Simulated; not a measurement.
Wurtzite BeO: width of the whole s-p valence band by level of theory

No measured value is used here.

```json
[
 {"level (code)": "LDA", "value (eV)": "18.46", "cell (Å³/atom)": "6.90"},
 {"level (code)": "PBE", "value (eV)": "18.70", "cell (Å³/atom)": "6.90"},
 {"level (code)": "PBEsol", "value (eV)": "18.66", "cell (Å³/atom)": "6.90"},
 {"level (code)": "PBEsol-D3(BJ)", "value (eV)": "18.80", "cell (Å³/atom)": "6.75"},
 {"level (code)": "r²SCAN", "value (eV)": "19.70", "cell (Å³/atom)": "6.90"},
 {"level (code)": "B3LYP (VWN-RPA form)", "value (eV)": "19.89", "cell (Å³/atom)": "6.90"},
 {"level (code)": "HSE06", "value (eV)": "20.34", "cell (Å³/atom)": "6.90"},
 {"level (code)": "LC-ωPBE", "value (eV)": "20.80", "cell (Å³/atom)": "6.83"},
 {"level (code)": "Hartree–Fock", "value (eV)": "25.03", "cell (Å³/atom)": "6.90"}
]
```

Widths are read from band energies on the run's k points.  Values are at the measured cell; PBEsol-D3(BJ) at the level's own relaxed cell; LC-ωPBE at the level's own equilibrium cell. Cutoffs and k meshes differ between the levels. The program's density-functional and Hartree–Fock values are scalar-relativistic unless marked +SOC, with PAW data made under PBE.

The program is a quantum-chemistry and plane-wave code.
